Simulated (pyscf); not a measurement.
Four-centre exchange: H₃C–InH₂ (SMILES [CH3][InH2]) + HF (SMILES F) → H₃C–F (SMILES CF) + InH₃ (SMILES [InH3])

Gas phase, singlet surface, charge 0. Bonds broken: C1–In2, F8–H9. Bonds formed: C1–F8, In2–H9. Structures and frequencies: ωB97X-D3(BJ)/def2-SVP in PySCF. Correlated levels are frozen-core, on RHF or UHF. ΔMP2 is the change of the MP2 total energy from the triple- to the quadruple-zeta basis.

Transition state (Å):

```xyz
9

C      0.6186     0.6343    -0.4769
In    -1.1696    -1.3832     1.0251
H      1.2065     1.5420    -0.6227
H     -0.3315     0.5753    -1.0082
H      1.1732    -0.3004    -0.3919
H     -2.1639    -2.2872     2.1543
H     -0.9884    -2.1890    -0.5465
F      0.3304     1.3662     1.2652
H     -0.2449     0.5325     1.4865
```

One imaginary mode, 839i cm⁻¹; descent along it reached the two sides named, in the forms told below.

```
bond    change  reactant side (Å)  saddle  product side
------  ------  -----------------  ------  ------------
C1–In2  breaks              2.145     3.1           4.0
F8–H9   breaks              0.933   1.037           2.9
C1–F8    forms                3.3   1.911         1.373
In2–H9   forms                2.8   2.177         1.722
```

Electronic energies relative to the separated reactants (kJ/mol):

```tsv
level	barrier	reaction energy	reverse barrier
ωB97X-D3(BJ)/def2-TZVP	382.4	+68.0	314.4
PBE/def2-TZVP	300.7	+63.5	237.1
r²SCAN/def2-TZVP	330.7	+63.7	267.0
B3LYP-D3(BJ)/def2-TZVP	328.3	+60.5	267.9
PBE0-D3(BJ)/def2-TZVP	348.1	+67.1	281.1
M06-2X/def2-TZVP	379.7	+69.5	310.2
ωB97M-D3(BJ)/def2-TZVP	364.9	+63.8	301.0
HF/def2-TZVP	449.5	+41.3	408.2
MP2/def2-QZVPP	398.5	+97.1	301.3
CCSD/def2-TZVPP	400.9	+76.0	325.0
CCSD(T)/def2-TZVPP	374.4	+79.4	295.0
CCSD(T)/def2-TZVPP + ΔMP2(QZVPP)	372.3	+83.0	289.3
```

With CCSD(T)/def2-TZVPP + ΔMP2(QZVPP) energies and thermal terms (ideal gas, 1 atm, RRHO with modes under 100 cm⁻¹ raised to 100, one conformer, R ln 2 for chiral ones without a real mode under 150 cm⁻¹; H₃C–InH₂ was given it too, though its nearly free methyl rotation joins the two mirror forms, which makes ΔG‡ and ΔG too high by RT ln 2), in kJ/mol:

| T (K) | ΔH‡ | ΔG‡ | ΔH | ΔG |
|---|---|---|---|---|
| 298 | 362.8 | 401.8 | +80.2 | +86.2 |
| 600 | 363.1 | 441.3 | +75.4 | +94.2 |
| 900 | 365.0 | 480.0 | +72.7 | +104.3 |
| 1200 | 367.3 | 518.0 | +71.3 | +115.1 |

On the reactant side the descent ends in a complex, 21.8 kJ/mol under the separated species and 404.2 kJ/mol under the saddle at ωB97X-D3(BJ)/def2-TZVP. The same reactants have a lower exit, to H₃C–InH–F + H₂ (barrier +8.7 kJ/mol at ωB97M-D3(BJ)/def2-TZVP, against +364.9 kJ/mol here). One saddle was located; it need not be the lowest between these sides. One closed-shell reference is unstable to symmetry breaking; treat the single-reference values with care. The CCSD(T) − MP2 part came from the unnamed code, without density fitting, on the same reference. The largest closed-shell T1 diagnostic is 0.037, which may signal static correlation. The frozen core leaves the outer d or s,p core shells of the metals and heavy elements correlated in the MP2 and CC values, and def2-TZVPP describes them poorly, which can shift differences by a few kcal/mol. Elements past Kr carry the def2 core potentials, without spin-orbit coupling.
